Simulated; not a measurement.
A set of cells, compared by their volume per atom.

Cell A: Rb3N (anti-ReO3 type, Pm-3m), 4 atoms in the cell; this is a structure built by hand that this text hasn't matched to a measured one, k-point mesh 8×8×8 on the run's own vectors.
```xyz
4
Lattice="5.8658 0.0000 0.0000 0.0000 5.8658 0.0000 0.0000 0.0000 5.8658" Properties=species:S:1:pos:R:3 pbc="T T T"
Rb     0.0000     0.0000     2.9329
Rb     2.9329     0.0000     0.0000
Rb     0.0000     2.9329     0.0000
N      0.0000     0.0000     0.0000
```

Cell B: Rb3N (P6₃/mmc), 8 atoms in the cell; this is a structure built by hand that this text hasn't matched to a measured one, k-point mesh 12×12×6 on the run's own vectors.
```xyz
8
Lattice="5.6198 0.0000 0.0000 -2.8099 4.8669 0.0000 0.0000 0.0000 9.2634" Properties=species:S:1:pos:R:3 pbc="T T T"
Rb     0.0000     0.0000     2.3159
Rb     0.0000     0.0000     6.9476
Rb     0.0000     3.2446     8.6828
Rb     2.8099     1.6223     4.0511
Rb     2.8099     1.6223     0.5806
Rb     0.0000     3.2446     5.2123
N      0.0000     3.2446     2.3159
N      2.8099     1.6223     6.9476
```

Cell C: Rb3N (P6₃/mcm), 8 atoms in the cell; this is a structure built by hand that this text hasn't matched to a measured one, k-point mesh 6×12×12 on the run's own vectors.
```yaml
crystal:
  lattice:
    - [0.00000, 0.00000, 7.49468]
    - [7.75281, 0.00000, 0.00000]
    - [-3.87640, 6.71413, 0.00000]
  atoms:
    - { symbol: N, position: [0.00000, 0.00000, 0.00000] }
    - { symbol: N, position: [0.50000, 0.00000, 0.00000] }
    - { symbol: Rb, position: [0.25000, 0.27574, 0.00000] }
    - { symbol: Rb, position: [0.75000, 0.27574, 0.27574] }
    - { symbol: Rb, position: [0.25000, 0.00000, 0.27574] }
    - { symbol: Rb, position: [0.75000, 0.72426, 0.00000] }
    - { symbol: Rb, position: [0.25000, 0.72426, 0.72426] }
    - { symbol: Rb, position: [0.75000, 0.00000, 0.72426] }
```

Plane-wave PAW calculations with the program, its default PAW set. Each column's cells are at rest at that level. No structure search was made; lower ones may exist. The meshes named are those of the closing points.

Values (Å³):

```tsv
system	PBE+D3(BJ)	r2SCAN+D4 (own geometry)
A	50.46	–
B	31.67	30.62
C	48.77	53.25
```

With PBE+D3(BJ) the value is lowest for B and highest for A. With r2SCAN+D4 (own geometry) the value is lower for B than for C; A has no value there, since its cell stayed at the PBE+D3(BJ) lattice.
